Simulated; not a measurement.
A first try at a composite energy at a relaxed geometry of BF₂H, SMILES FBF, using the program's Python interface.

Notebook, run cell by cell (the value of a cell's last expression is shown):

In [1]:
```python
import itertools

import dft as az
from ase import Atoms
from ase.data import atomic_numbers, covalent_radii
import numpy as np
```

In [2]:
```python
atoms = Atoms(["F", "B", "F", "H"], positions=[
    (1.13469, 0.4599, -0.36463),
    (-0.00261, -0.04291, 0.03414),
    (-1.07565, 0.53061, -0.44049),
    (-0.05642, -0.94759, 0.77098),
])
bf2h = az.Crystal.molecule_from_ase(atoms)
```

In [3]:
```python
calc = bf2h.calculation().basis(gaussian="def2-SVP").functional("r2SCAN", dispersion="d4")
symbols = [site.symbol for site in bf2h.cartesian_sites]
start = np.array([site.position_ang for site in bf2h.cartesian_sites], dtype=float)
r = calc.relax(force_tolerance=0.01, max_steps=30).report
end = np.array(r["positions_ang"])
# pairs closer than 1.2 times the sum of covalent radii, before or after
radius = [covalent_radii[atomic_numbers[s]] for s in symbols]
span = lambda where, i, j: np.linalg.norm(where[i] - where[j])
bonded = [(i, j) for i, j in itertools.combinations(range(len(symbols)), 2) if min(span(start, i, j), span(end, i, j)) < 1.2 * (radius[i] + radius[j])]
print("pair        before    after (A)")
for i, j in bonded:
    print(f"{symbols[i]}{i}-{symbols[j]}{j}".ljust(10), f"{span(start, i, j):8.4f} {span(end, i, j):8.4f}")
for first, second in list(itertools.combinations(bonded, 2)):
    shared = set(first) & set(second)
    if shared and symbols[(j := shared.pop())] != "H":
        i, k = sorted((set(first) | set(second)) - {j})
        u, v = end[i] - end[j], end[k] - end[j]
        angle = np.degrees(np.arccos(np.clip(u @ v / np.linalg.norm(u) / np.linalg.norm(v), -1, 1)))
        print(f"final angle {symbols[i]}{i}-{symbols[j]}{j}-{symbols[k]}{k}: {angle:.2f} deg")
```
```text
Traceback (most recent call last):
  File "<cell 3>", line 4, in <module>
    r = calc.relax(force_tolerance=0.01, max_steps=30).report
        ^^^^^^^^^^^^^^^^^^^^^^^^^^^^^^^^^^^^^^^^^^^^^^^^^^^^^
AttributeError: 'Calculation' object has no attribute 'report'
```

Find the fault and give the corrected session.


```diff
--- before
+++ after
@@
 start = np.array([site.position_ang for site in bf2h.cartesian_sites], dtype=float)
-r = calc.relax(force_tolerance=0.01, max_steps=30).report
+r = calc.relax(force_tolerance=0.01, max_steps=100).run().report
 end = np.array(r["positions_ang"])
```

Notebook, run cell by cell (the value of a cell's last expression is shown):

(earlier cells as before)

**Cell 3**
```python
calc = bf2h.calculation().basis(gaussian="def2-SVP").functional("r2SCAN", dispersion="d4")
symbols = [site.symbol for site in bf2h.cartesian_sites]
start = np.array([site.position_ang for site in bf2h.cartesian_sites], dtype=float)
r = calc.relax(force_tolerance=0.01, max_steps=100).run().report
end = np.array(r["positions_ang"])
# pairs closer than 1.2 times the sum of covalent radii, before or after
radius = [covalent_radii[atomic_numbers[s]] for s in symbols]
span = lambda where, i, j: np.linalg.norm(where[i] - where[j])
bonded = [(i, j) for i, j in itertools.combinations(range(len(symbols)), 2) if min(span(start, i, j), span(end, i, j)) < 1.2 * (radius[i] + radius[j])]
print("pair        before    after (A)")
for i, j in bonded:
    print(f"{symbols[i]}{i}-{symbols[j]}{j}".ljust(10), f"{span(start, i, j):8.4f} {span(end, i, j):8.4f}")
for first, second in list(itertools.combinations(bonded, 2)):
    shared = set(first) & set(second)
    if shared and symbols[(j := shared.pop())] != "H":
        i, k = sorted((set(first) | set(second)) - {j})
        u, v = end[i] - end[j], end[k] - end[j]
        angle = np.degrees(np.arccos(np.clip(u @ v / np.linalg.norm(u) / np.linalg.norm(v), -1, 1)))
        print(f"final angle {symbols[i]}{i}-{symbols[j]}{j}-{symbols[k]}{k}: {angle:.2f} deg")
```
Output:
```text
pair        before    after (A)
F0-B1        1.3059   1.3166
B1-F2        1.3060   1.3166
B1-H3        1.1680   1.2006
final angle F0-B1-F2: 117.95 deg
final angle F0-B1-H3: 121.03 deg
final angle F2-B1-H3: 121.03 deg
```

**Cell 4**
```python
minimum = az.Crystal.molecule()
for symbol, place in zip(symbols, end):
    minimum = minimum.atom(symbol, place.tolist())
at_minimum = minimum.calculation()
# MP2 extrapolated to the basis limit, plus the small-basis difference CCSD(T) - MP2
level = lambda method, basis: at_minimum.basis(gaussian=basis).correlation(method).run().report
small, large, cluster = level("mp2", "cc-pVDZ"), level("mp2", "cc-pVTZ"), level("ccsd_t", "cc-pVDZ")
corr = lambda each: (each["free_energy_ev"] - each["reference_energy_ev"]) / 27.211386246
mp2_limit = (27 * corr(large) - 8 * corr(small)) / 19
pieces = {"HF / cc-pVTZ": large["reference_energy_ev"] / 27.211386246, "MP2 correlation, DZ-TZ limit": mp2_limit, "CCSD(T) - MP2 / cc-pVDZ": corr(cluster) - corr(small)}
for name, value in pieces.items():
    print(f"{name:32s} {value:14.6f} Ha")
print(f"{'sum':32s} {sum(pieces.values()):14.6f} Ha")
print("T1 diagnostic", round(cluster["correlation"]["coupled_cluster"]["t1_diagnostic"], 4))
```
Output:
```text
HF / cc-pVTZ                        -224.353560 Ha
MP2 correlation, DZ-TZ limit          -0.660916 Ha
CCSD(T) - MP2 / cc-pVDZ               -0.019891 Ha
sum                                 -225.034366 Ha
T1 diagnostic 0.0142
```

Caveats:
- Total energies depend on the basis set; only differences at equal settings carry meaning.
- The sum leaves out core correlation, relativity, the Hartree-Fock basis error and zero-point energy; a DZ-TZ extrapolation is rough.
- Inner cores stay frozen, so this is valence correlation.
- An extrapolation from small basis sets is rough.
- Finished in 9.1 s on 1 thread of Arm Neoverse V2 (shared host), peak memory 0.21 GiB.
